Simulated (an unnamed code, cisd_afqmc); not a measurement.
Species: H₂O₂, charge 0, singlet. H2O2 (SMILES OO).
B3LYP-D3(BJ)/def2-TZVP minimum from the unnamed code:
```xyz
4

O      0.0155     0.7238    -0.0702
O     -0.0112    -0.7261    -0.0419
H      0.8057     0.8967     0.4614
H     -0.8394    -0.8786     0.4355
```

Atomisation energy term by term, kcal/mol (programs: unnamed code, cisd_afqmc). Radicals and triplets start from unrestricted determinants; spin-orbit coupling is neglected. Correlated methods leave the cores frozen. Rows without X2C or -DK are non-relativistic. AFQMC/CISD: phaseless, guided by CISD from CCSD amplitudes; bars are statistical, one sigma. Outlying blocks are dropped, and bars are widened where a walk drifts. Over all cases where full CI ran beside it in this data, AFQMC minus full CI had a median of +0.1 mEh and passed +0.4 mEh in a tenth of the cases. CBS(X,Y): correlation extrapolated as X^-3, Hartree-Fock from the larger set (Q,5: extrapolated as (X+1)exp(-9√X)). A bracket is a step between two methods taken in the basis named. 'core' is core correlation in cc-pwCVTZ, 'X2C' scalar relativity in cc-pVTZ-DK, both at CCSD(T). For partners of very few electrons the exact lower level stands in for a higher one.

```
term                                                basis  kcal/mol
-----------------------  --------------------------------  --------
Hartree-Fock                         CBS(cc-pVQZ,cc-pV5Z)    134.18
CCSD correlation                     CBS(cc-pVQZ,cc-pV5Z)    125.41
(T)                                  CBS(cc-pVQZ,cc-pV5Z)      9.16
CCSDT(Q) - CCSD(T)                                cc-pVTZ      0.37
CCSDTQ - CCSDT(Q)                                 cc-pVDZ     -0.10
core correlation                                cc-pwCVTZ      0.53
scalar relativity                         X2C, cc-pVTZ-DK     -0.37
minus zero-point energy  B3LYP-D3(BJ)/def2-TZVP, harmonic    -16.52
sum: D0                                                       252.7
```

The step beyond CCSD(T) by other levels: CCSDTQ in cc-pVDZ 0.74; AFQMC/CISD in cc-pVDZ 0.97 ± 0.22; CCSDT(Q) in cc-pVDZ 0.84; AFQMC/CISD in cc-pVTZ 0.27 ± 0.18 kcal/mol.
